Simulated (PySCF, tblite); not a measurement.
# CH₅O₃+, a complex of two parts as drawn: NMR shifts, interaction energy, infrared bands, spin-spin couplings and core binding energies, part 2 of 3

tblite 0.8.0 and PySCF 2.14.0. Atoms count from 0, parts from 1. Earlier steps stand in the parts before.

### 5 Interaction energy: wB97M-D3(BJ)/def2-TZVPD

What the job is given:

```
{"job": {"kind": "inter", "xc": "wB97M-D3(BJ)", "basis": "def2-TZVPD", "pairs": false}, "charge": 1, "multiplicity": 1, "parts": [{"atoms": "0-4", "charge": 0, "multiplicity": 1}, {"atoms": "5-8", "charge": 1, "multiplicity": 1}]}
O      0.187556    -0.704080     0.222083
C     -0.473043     0.374693     0.079650
O      0.056094     1.496308     0.188127
H      1.132399    -0.557394     0.419335
H     -1.541347     0.236802    -0.144018
O     -1.372790     3.439332    -0.142355
H     -1.224905     4.017739    -0.901961
H     -1.632621     3.990479     0.607341
H     -0.576420     2.366852     0.047532
```

Level: wB97M-D3(BJ)/def2-TZVPD interaction energy, counterpoise and uncorrected, gas phase.

The log of the run:

```text
part 1, own basis, geometry of the cluster
coarse grid: 20488 points
cycle   1  E = -189.7089170147  dE =  5.676e-01  |g| = 9.333e-01  |ddm| = 1.668e+00
cycle   2  E = -189.5871980317  dE =  1.217e-01  |g| = 1.310e+00  |ddm| = 1.116e+00
cycle   3  E = -189.8770331243  dE = -2.898e-01  |g| = 1.488e-01  |ddm| = 6.185e-01
cycle   4  E = -189.8802270835  dE = -3.194e-03  |g| = 5.848e-02  |ddm| = 8.528e-02
cycle   5  E = -189.8808084872  dE = -5.814e-04  |g| = 8.601e-03  |ddm| = 3.243e-02
cycle   6  E = -189.8808323966  dE = -2.391e-05  |g| = 2.254e-03  |ddm| = 8.845e-03
cycle   7  E = -189.8808355812  dE = -3.185e-06  |g| = 5.112e-04  |ddm| = 4.170e-03
final grid: 44368 points
cycle   8  E = -189.8808003517  dE = -2.036e-07  |g| = 2.922e-04  |ddm| = 1.874e-03
cycle   9  E = -189.8808003834  dE = -3.161e-08  |g| = 3.579e-04  |ddm| = 4.630e-04
cycle  10  E = -189.8808004054  dE = -2.208e-08  |g| = 6.930e-05  |ddm| = 1.748e-04
cycle  11  E = -189.8808004112  dE = -5.758e-09  |g| = 4.622e-05  |ddm| = 1.937e-04
cycle  12  E = -189.8808004117  dE = -5.285e-10  |g| = 7.079e-06  |ddm| = 5.033e-05
converged SCF energy = -189.8808004117

part 2, own basis, geometry of the cluster
coarse grid: 12600 points
cycle   1  E = -76.6639663269  dE =  2.032e-01  |g| = 3.104e-01  |ddm| = 9.926e-01
cycle   2  E = -76.6789563662  dE = -1.499e-02  |g| = 2.205e-01  |ddm| = 2.434e-01
cycle   3  E = -76.6860513882  dE = -7.095e-03  |g| = 5.777e-02  |ddm| = 9.168e-02
cycle   4  E = -76.6866359238  dE = -5.845e-04  |g| = 6.569e-03  |ddm| = 2.730e-02
cycle   5  E = -76.6866462525  dE = -1.033e-05  |g| = 1.131e-03  |ddm| = 3.803e-03
cycle   6  E = -76.6866469113  dE = -6.589e-07  |g| = 2.090e-04  |ddm| = 1.423e-03
final grid: 27328 points
cycle   7  E = -76.6866376464  dE = -4.092e-08  |g| = 9.671e-05  |ddm| = 5.466e-04
cycle   8  E = -76.6866376542  dE = -7.752e-09  |g| = 7.021e-05  |ddm| = 1.433e-04
cycle   9  E = -76.6866376559  dE = -1.679e-09  |g| = 3.272e-05  |ddm| = 4.475e-05
cycle  10  E = -76.6866376569  dE = -9.963e-10  |g| = 2.166e-06  |ddm| = 6.819e-05
converged SCF energy = -76.6866376569

part 1, own basis, relaxed alone
coarse grid: 20488 points
cycle   1  E = -189.7280919005  dE =  5.405e-01  |g| = 9.116e-01  |ddm| = 1.661e+00
cycle   2  E = -189.6489534394  dE =  7.914e-02  |g| = 1.203e+00  |ddm| = 1.043e+00
cycle   3  E = -189.8856342985  dE = -2.367e-01  |g| = 1.237e-01  |ddm| = 5.484e-01
cycle   4  E = -189.8877555804  dE = -2.121e-03  |g| = 5.637e-02  |ddm| = 7.415e-02
cycle   5  E = -189.8882979241  dE = -5.423e-04  |g| = 8.012e-03  |ddm| = 3.014e-02
cycle   6  E = -189.8883193217  dE = -2.140e-05  |g| = 1.962e-03  |ddm| = 8.031e-03
cycle   7  E = -189.8883217858  dE = -2.464e-06  |g| = 4.621e-04  |ddm| = 3.523e-03
final grid: 44368 points
cycle   8  E = -189.8883208779  dE = -1.671e-07  |g| = 2.919e-04  |ddm| = 2.181e-03
cycle   9  E = -189.8883209020  dE = -2.413e-08  |g| = 3.423e-04  |ddm| = 4.386e-04
cycle  10  E = -189.8883209215  dE = -1.953e-08  |g| = 6.240e-05  |ddm| = 1.650e-04
cycle  11  E = -189.8883209254  dE = -3.831e-09  |g| = 4.630e-05  |ddm| = 1.281e-04
cycle  12  E = -189.8883209260  dE = -6.420e-10  |g| = 8.992e-06  |ddm| = 5.605e-05
converged SCF energy = -189.8883209260

part 2, own basis, relaxed alone
coarse grid: 12600 points
cycle   1  E = -76.7253418469  dE =  3.533e-01  |g| = 2.944e-01  |ddm| = 1.018e+00
cycle   2  E = -76.7440997224  dE = -1.876e-02  |g| = 1.151e-01  |ddm| = 2.025e-01
cycle   3  E = -76.7457244211  dE = -1.625e-03  |g| = 5.333e-02  |ddm| = 5.507e-02
cycle   4  E = -76.7461507851  dE = -4.264e-04  |g| = 8.056e-03  |ddm| = 2.338e-02
cycle   5  E = -76.7461616014  dE = -1.082e-05  |g| = 7.973e-04  |ddm| = 3.120e-03
cycle   6  E = -76.7461617774  dE = -1.759e-07  |g| = 6.009e-05  |ddm| = 8.220e-04
final grid: 27328 points
cycle   7  E = -76.7461525829  dE = -3.516e-09  |g| = 4.621e-05  |ddm| = 3.174e-04
cycle   8  E = -76.7461525831  dE = -1.691e-10  |g| = 4.240e-05  |ddm| = 5.568e-05
cycle   9  E = -76.7461525834  dE = -2.611e-10  |g| = 2.708e-06  |ddm| = 1.520e-05
converged SCF energy = -76.7461525834

cluster
final grid: 71696 points
cycle   1  E = -266.6825820443  dE = -1.527e-01  |g| = 2.433e-01  |ddm| = 1.034e+00
cycle   2  E = -266.6869784324  dE = -4.396e-03  |g| = 2.546e-01  |ddm| = 3.227e-01
cycle   3  E = -266.6977813160  dE = -1.080e-02  |g| = 4.577e-02  |ddm| = 1.226e-01
cycle   4  E = -266.6982679627  dE = -4.866e-04  |g| = 1.168e-02  |ddm| = 4.622e-02
cycle   5  E = -266.6983195663  dE = -5.160e-05  |g| = 4.381e-03  |ddm| = 2.042e-02
cycle   6  E = -266.6983234868  dE = -3.921e-06  |g| = 1.305e-03  |ddm| = 3.908e-03
cycle   7  E = -266.6983239372  dE = -4.504e-07  |g| = 4.386e-04  |ddm| = 1.360e-03
cycle   8  E = -266.6983240052  dE = -6.796e-08  |g| = 9.031e-05  |ddm| = 5.494e-04
cycle   9  E = -266.6983240103  dE = -5.059e-09  |g| = 2.581e-05  |ddm| = 1.689e-04
cycle  10  E = -266.6983240106  dE = -3.013e-10  |g| = 1.279e-05  |ddm| = 3.939e-05
converged SCF energy = -266.6983240106

part 1 in the basis of the cluster
final grid: 71696 points
cycle   1  E = -189.8808698066  dE = -6.951e-05  |g| = 1.433e-03  |ddm| = 3.547e-01
cycle   2  E = -189.8808706624  dE = -8.558e-07  |g| = 2.025e-04  |ddm| = 4.484e-02
cycle   3  E = -189.8808706873  dE = -2.488e-08  |g| = 7.320e-05  |ddm| = 7.012e-03
cycle   4  E = -189.8808706881  dE = -8.135e-10  |g| = 4.352e-05  |ddm| = 1.966e-04
cycle   5  E = -189.8808706885  dE = -3.814e-10  |g| = 3.929e-06  |ddm| = 1.337e-04
converged SCF energy = -189.8808706885

part 2 in the basis of the cluster
final grid: 71696 points
cycle   1  E = -76.6869285322  dE = -2.925e-04  |g| = 2.964e-03  |ddm| = 5.755e-01
cycle   2  E = -76.6869311980  dE = -2.666e-06  |g| = 3.711e-04  |ddm| = 7.134e-02
cycle   3  E = -76.6869312509  dE = -5.295e-08  |g| = 1.659e-04  |ddm| = 1.018e-02
cycle   4  E = -76.6869312551  dE = -4.173e-09  |g| = 4.474e-05  |ddm| = 3.080e-04
cycle   5  E = -76.6869312555  dE = -3.755e-10  |g| = 2.757e-06  |ddm| = 2.354e-04
converged SCF energy = -76.6869312555

Interaction energy (kcal/mol)
  counterpoise      -82.856
  uncorrected       -83.085
  dispersion part    -0.952
  deformation        41.928
  binding           -40.928

Decomposition of the uncorrected value (kcal/mol)
  electrostatic     -46.216
  Pauli              69.764
  orbital          -105.681
  dispersion         -0.952

Charge of each part in the cluster: 0.235 0.765
```

Run time: 52 s. Hardware: 1 thread of Arm Neoverse V1, shared host; peak memory 0.62 GiB.

Contacts at this geometry (a selection, picked against the atoms' radii; other short pairs can be missing):

```csv
atoms,distance (Å),kind (by distance and angle),angle (°)
O2···H8,1.08,bonding distance,–
```

The decomposition goes in steps from the parts' own densities: electrostatics between them unchanged, then the rise on making their orbitals orthogonal (called Pauli here; it holds the exchange-correlation between the parts too, so it can be small or negative at long range), then orbital relaxation, then the dispersion term. Charges of the parts share the cluster's density out in proportion to the parts' own densities.

The SCF energies in the log hold no dispersion term; the tabulated energies do.

The parts:

```csv
part,SMILES,deformation (kcal/mol),HOMO alone (eV),charge in the cluster (e)
1,O=CO,4.72,-11.12,0.235
2,[OH3+],37.21,-23.29,0.765
```

0.59 electrons are displaced on forming the cluster; the change lies nearest to O2, O5 about 18 % each; H8 18 %; O0 10 %; C1 10 %.

At this geometry H8 has moved to O2 of another part (1.09 Å), so this energy is mostly that of cutting a chemical bond between strained fragments, not an intermolecular interaction.

### 6 Counterpoise and decomposition: PBE0-D3(BJ)/def2-TZVPD

What the job is given:

```
{"job": {"kind": "inter", "xc": "PBE0", "basis": "def2-TZVPD", "disp": "d3bj"}, "charge": 1, "multiplicity": 1, "parts": [{"atoms": "0-4", "charge": 0, "multiplicity": 1}, {"atoms": "5-8", "charge": 1, "multiplicity": 1}]}
O      0.187556    -0.704080     0.222083
C     -0.473043     0.374693     0.079650
O      0.056094     1.496308     0.188127
H      1.132399    -0.557394     0.419335
H     -1.541347     0.236802    -0.144018
O     -1.372790     3.439332    -0.142355
H     -1.224905     4.017739    -0.901961
H     -1.632621     3.990479     0.607341
H     -0.576420     2.366852     0.047532
```

With the program's defaults for keys left out, this is: PBE0-D3(BJ)/def2-TZVPD interaction energy, counterpoise and uncorrected, gas phase.

The log of the run:

```text
part 1, own basis, geometry of the cluster
coarse grid: 4504 points
cycle   1  E = -189.4862620044  dE =  5.515e-01  |g| = 8.981e-01  |ddm| = 1.632e+00
cycle   2  E = -189.0071990561  dE =  4.791e-01  |g| = 1.803e+00  |ddm| = 1.438e+00
cycle   3  E = -189.6179041723  dE = -6.107e-01  |g| = 3.277e-01  |ddm| = 1.075e+00
cycle   4  E = -189.6361919447  dE = -1.829e-02  |g| = 8.420e-02  |ddm| = 1.929e-01
cycle   5  E = -189.6373302748  dE = -1.138e-03  |g| = 1.394e-02  |ddm| = 4.361e-02
cycle   6  E = -189.6373684745  dE = -3.820e-05  |g| = 3.919e-03  |ddm| = 9.311e-03
cycle   7  E = -189.6373714973  dE = -3.023e-06  |g| = 9.149e-04  |ddm| = 2.667e-03
final grid: 44368 points
cycle   8  E = -189.6344489158  dE = -1.613e-05  |g| = 8.993e-03  |ddm| = 3.863e-02
cycle   9  E = -189.6344132347  dE =  3.568e-05  |g| = 1.665e-02  |ddm| = 1.098e-02
cycle  10  E = -189.6344614450  dE = -4.821e-05  |g| = 2.216e-03  |ddm| = 7.840e-03
cycle  11  E = -189.6344623059  dE = -8.609e-07  |g| = 2.846e-04  |ddm| = 1.086e-03
cycle  12  E = -189.6344623185  dE = -1.253e-08  |g| = 6.601e-05  |ddm| = 1.433e-04
cycle  13  E = -189.6344623194  dE = -8.934e-10  |g| = 1.049e-05  |ddm| = 4.729e-05
converged SCF energy = -189.6344623194

part 2, own basis, geometry of the cluster
coarse grid: 2952 points
cycle   1  E = -76.5664655099  dE =  2.705e-01  |g| = 3.904e-01  |ddm| = 9.928e-01
cycle   2  E = -76.5481533249  dE =  1.831e-02  |g| = 5.250e-01  |ddm| = 3.689e-01
cycle   3  E = -76.5954580407  dE = -4.730e-02  |g| = 4.669e-02  |ddm| = 2.133e-01
cycle   4  E = -76.5958352886  dE = -3.772e-04  |g| = 5.679e-03  |ddm| = 2.045e-02
cycle   5  E = -76.5958402471  dE = -4.959e-06  |g| = 4.682e-04  |ddm| = 2.118e-03
final grid: 27328 points
cycle   6  E = -76.5946008178  dE = -2.035e-05  |g| = 2.700e-03  |ddm| = 8.470e-03
cycle   7  E = -76.5945996509  dE =  1.167e-06  |g| = 3.759e-03  |ddm| = 2.398e-03
cycle   8  E = -76.5946020062  dE = -2.355e-06  |g| = 1.924e-04  |ddm| = 1.443e-03
cycle   9  E = -76.5946020116  dE = -5.462e-09  |g| = 1.788e-05  |ddm| = 6.820e-05
cycle  10  E = -76.5946020117  dE = -9.015e-11  |g| = 4.684e-06  |ddm| = 1.463e-05
converged SCF energy = -76.5946020117

part 1, own basis, relaxed alone
coarse grid: 4504 points
cycle   1  E = -189.5041419208  dE =  5.265e-01  |g| = 8.770e-01  |ddm| = 1.634e+00
cycle   2  E = -189.1632456614  dE =  3.409e-01  |g| = 1.618e+00  |ddm| = 1.251e+00
cycle   3  E = -189.6310289829  dE = -4.678e-01  |g| = 2.676e-01  |ddm| = 8.636e-01
cycle   4  E = -189.6430595734  dE = -1.203e-02  |g| = 7.595e-02  |ddm| = 1.621e-01
cycle   5  E = -189.6440045640  dE = -9.450e-04  |g| = 1.232e-02  |ddm| = 3.869e-02
cycle   6  E = -189.6440350674  dE = -3.050e-05  |g| = 3.217e-03  |ddm| = 8.272e-03
cycle   7  E = -189.6440370875  dE = -2.020e-06  |g| = 6.882e-04  |ddm| = 2.110e-03
final grid: 44368 points
cycle   8  E = -189.6417200270  dE = -1.756e-05  |g| = 9.145e-03  |ddm| = 4.296e-02
cycle   9  E = -189.6416887616  dE =  3.127e-05  |g| = 1.613e-02  |ddm| = 1.043e-02
cycle  10  E = -189.6417331659  dE = -4.440e-05  |g| = 1.933e-03  |ddm| = 7.360e-03
cycle  11  E = -189.6417338200  dE = -6.541e-07  |g| = 2.859e-04  |ddm| = 9.897e-04
cycle  12  E = -189.6417338330  dE = -1.301e-08  |g| = 5.725e-05  |ddm| = 1.485e-04
cycle  13  E = -189.6417338337  dE = -6.855e-10  |g| = 1.138e-05  |ddm| = 4.078e-05
converged SCF energy = -189.6417338337

part 2, own basis, relaxed alone
coarse grid: 2952 points
cycle   1  E = -76.6401165407  dE =  3.689e-01  |g| = 3.360e-01  |ddm| = 1.016e+00
cycle   2  E = -76.6421011273  dE = -1.985e-03  |g| = 3.294e-01  |ddm| = 2.490e-01
cycle   3  E = -76.6586838869  dE = -1.658e-02  |g| = 5.371e-02  |ddm| = 1.345e-01
cycle   4  E = -76.6591367465  dE = -4.529e-04  |g| = 5.066e-03  |ddm| = 2.173e-02
cycle   5  E = -76.6591404802  dE = -3.734e-06  |g| = 2.375e-04  |ddm| = 1.797e-03
final grid: 27328 points
cycle   6  E = -76.6553024244  dE = -2.430e-05  |g| = 1.019e-03  |ddm| = 9.087e-03
cycle   7  E = -76.6553025409  dE = -1.165e-07  |g| = 2.834e-04  |ddm| = 6.231e-04
cycle   8  E = -76.6553025484  dE = -7.482e-09  |g| = 1.707e-04  |ddm| = 1.511e-04
cycle   9  E = -76.6553025526  dE = -4.141e-09  |g| = 5.032e-05  |ddm| = 7.701e-05
cycle  10  E = -76.6553025530  dE = -3.979e-10  |g| = 2.768e-06  |ddm| = 1.885e-05
converged SCF energy = -76.6553025530

cluster
final grid: 71696 points
cycle   1  E = -266.3387903954  dE = -1.440e-01  |g| = 3.386e-01  |ddm| = 1.186e+00
cycle   2  E = -266.2947739610  dE =  4.402e-02  |g| = 6.128e-01  |ddm| = 5.410e-01
cycle   3  E = -266.3635339796  dE = -6.876e-02  |g| = 6.758e-02  |ddm| = 2.998e-01
cycle   4  E = -266.3642583814  dE = -7.244e-04  |g| = 1.711e-02  |ddm| = 4.230e-02
cycle   5  E = -266.3642968434  dE = -3.846e-05  |g| = 8.887e-03  |ddm| = 1.164e-02
cycle   6  E = -266.3643089191  dE = -1.208e-05  |g| = 1.962e-03  |ddm| = 5.225e-03
cycle   7  E = -266.3643096390  dE = -7.199e-07  |g| = 4.004e-04  |ddm| = 1.221e-03
cycle   8  E = -266.3643096688  dE = -2.983e-08  |g| = 1.446e-04  |ddm| = 2.696e-04
cycle   9  E = -266.3643096720  dE = -3.219e-09  |g| = 4.238e-05  |ddm| = 8.279e-05
cycle  10  E = -266.3643096723  dE = -2.948e-10  |g| = 3.250e-06  |ddm| = 2.364e-05
converged SCF energy = -266.3643096723

part 1 in the basis of the cluster
final grid: 71696 points
cycle   1  E = -189.6345391103  dE = -7.635e-05  |g| = 5.545e-04  |ddm| = 3.055e-01
cycle   2  E = -189.6345391975  dE = -8.722e-08  |g| = 5.084e-05  |ddm| = 1.141e-02
cycle   3  E = -189.6345391975  dE = -5.514e-11  |g| = 5.970e-05  |ddm| = 5.444e-04
cycle   4  E = -189.6345391981  dE = -5.431e-10  |g| = 2.105e-05  |ddm| = 3.638e-05
converged SCF energy = -189.6345391981

part 2 in the basis of the cluster
final grid: 71696 points
cycle   1  E = -76.5949396479  dE = -3.391e-04  |g| = 1.538e-03  |ddm| = 6.331e-01
cycle   2  E = -76.5949401615  dE = -5.135e-07  |g| = 2.954e-04  |ddm| = 2.996e-02
cycle   3  E = -76.5949401524  dE =  9.064e-09  |g| = 3.977e-04  |ddm| = 1.656e-03
cycle   4  E = -76.5949401794  dE = -2.705e-08  |g| = 3.137e-05  |ddm| = 1.777e-04
cycle   5  E = -76.5949401796  dE = -1.967e-10  |g| = 2.136e-06  |ddm| = 2.953e-05
converged SCF energy = -76.5949401796

Interaction energy (kcal/mol)
  counterpoise      -85.233
  uncorrected       -85.494
  dispersion part    -0.625
  deformation        42.595
  binding           -42.637

Decomposition of the uncorrected value (kcal/mol)
  electrostatic     -46.293
  Pauli              67.812
  orbital          -106.387
  dispersion         -0.625

Charge of each part in the cluster: 0.238 0.762
```

It took 21 s on 1 thread of Arm Neoverse V1, shared host; peak memory 0.62 GiB.

In short: -85.23 kcal/mol with counterpoise, basis-set superposition error 0.26.

At this geometry H8 has moved to O2 of another part (1.09 Å), so this energy is mostly that of cutting a chemical bond between strained fragments, not an intermolecular interaction.

### 7 Harmonic vibrations: PBE0-D3(BJ)/def2-SVPD

What the job is given:

```
{"job": {"kind": "irdft", "xc": "PBE0", "basis": "def2-SVPD", "disp": "d3bj", "grid": 2}, "charge": 1, "multiplicity": 1, "parts": [{"atoms": "0-4", "charge": 0, "multiplicity": 1}, {"atoms": "5-8", "charge": 1, "multiplicity": 1}]}
O      0.187556    -0.704080     0.222083
C     -0.473043     0.374693     0.079650
O      0.056094     1.496308     0.188127
H      1.132399    -0.557394     0.419335
H     -1.541347     0.236802    -0.144018
O     -1.372790     3.439332    -0.142355
H     -1.224905     4.017739    -0.901961
H     -1.632621     3.990479     0.607341
H     -0.576420     2.366852     0.047532
```

Level: PBE0-D3(BJ)/def2-SVPD harmonic vibrations by differences of gradients, gas phase.

The log of the run:

```text
coarse grid: 7448 points
cycle   1  E = -265.9032171991  dE =  8.724e-01  |g| = 8.058e-01  |ddm| = 3.074e+00
cycle   2  E = -265.7765068768  dE =  1.267e-01  |g| = 1.166e+00  |ddm| = 1.314e+00
cycle   3  E = -266.0225107109  dE = -2.460e-01  |g| = 7.970e-02  |ddm| = 8.320e-01
cycle   4  E = -266.0230547833  dE = -5.441e-04  |g| = 6.167e-02  |ddm| = 9.109e-02
cycle   5  E = -266.0237387990  dE = -6.840e-04  |g| = 8.570e-03  |ddm| = 4.143e-02
cycle   6  E = -266.0237484043  dE = -9.605e-06  |g| = 4.659e-03  |ddm| = 9.164e-03
cycle   7  E = -266.0237523806  dE = -3.976e-06  |g| = 3.980e-04  |ddm| = 3.121e-03
final grid: 71696 points
cycle   8  E = -266.0742098036  dE = -2.176e-05  |g| = 8.672e-03  |ddm| = 4.443e-02
cycle   9  E = -266.0741931412  dE =  1.666e-05  |g| = 1.291e-02  |ddm| = 1.406e-02
cycle  10  E = -266.0742228443  dE = -2.970e-05  |g| = 7.666e-04  |ddm| = 8.583e-03
cycle  11  E = -266.0742229392  dE = -9.492e-08  |g| = 3.180e-04  |ddm| = 6.790e-04
cycle  12  E = -266.0742229569  dE = -1.765e-08  |g| = 6.224e-05  |ddm| = 2.273e-04
cycle  13  E = -266.0742229575  dE = -5.778e-10  |g| = 2.700e-05  |ddm| = 5.747e-05
converged SCF energy = -266.0742229575

mode    cm-1     km/mol
  1     116.8      4.18
  2     132.8      2.87
  3     141.8     28.50
  4     341.0    187.35
  5     400.8    206.54
  6     483.3     10.69
  7     654.7     29.18
  8     768.6    181.31
  9    1098.1     11.50
 10    1190.3    432.55
 11    1315.9    183.43
 12    1385.5     47.45
 13    1394.5     82.06
 14    1500.4    157.40
 15    1584.3    179.28
 16    1755.3   1125.55
 17    1967.4   2916.93
 18    3175.9      1.45
 19    3713.1    219.02
 20    3816.8    103.01
 21    3911.1    238.73
```

Run time: 6 min. Hardware: 1 thread of Arm Neoverse V1, shared host; peak memory 0.6 GiB.

The strongest bands and the atoms that carry them:

```csv
cm⁻¹,km/mol,atoms
401,206.5,"O5 51 %, H7 11 %, H6 10 %"
1190,432.6,"H3 58 %, O0 29 %"
1755,1125.5,"C1 61 %, O2 20 %"
1967,2916.9,H8 77 %
3713,219.0,H3 94 %
3911,238.7,"H7 47 %, H6 46 %"
```

Strongest bands of the parts alone (cm⁻¹, km/mol): part 1: 698 (143), 1164 (239), 1876 (396); part 2: 737 (471), 3719 (509), 3719 (509).

On forming the cluster at 298.15 K and 1 atm (harmonic, kcal/mol): zero-point energy +1.15, all enthalpy terms beyond the electronic energy +0.55, −TΔS +9.08.

(Part 2 of 3 ends here.)
